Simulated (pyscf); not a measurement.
Optimised with ωB97X-D3(BJ)/def2-SVP in PySCF. MP2 and CC: frozen core, UHF for open shells. ΔMP2 is the change of the MP2 total energy from the triple- to the quadruple-zeta basis.

Problem. How much does it cost (ΔH, 298 K, CCSD(T)/def2-TZVPP + ΔMP2(QZVPP)) to split F–C:–CH₂–Cl [singlet] at its C–Cl bond into H₂C=C•–F + Cl•?

Solution. C–Cl to H₂C=C•–F + Cl•: 1.76 eV. The radicals are drawn with the spin at the cut bond; how far it spreads was not checked. F–C:–CH₂–Cl [singlet] lies 2.33 eV over its isomer H₂C=C(F)–Cl, and others may lie lower still (electronic energy, ωB97M-D3(BJ)). Other isomers of H₂C=C•–F were not searched in full and may lie lower. The CCSD(T) − MP2 part came from the unnamed code, without density fitting, on the same reference. A UHF reference is spin-contaminated (<S²> up to 0.95), which harms MP2 most. Left out: the spin-orbit lowering of Cl.
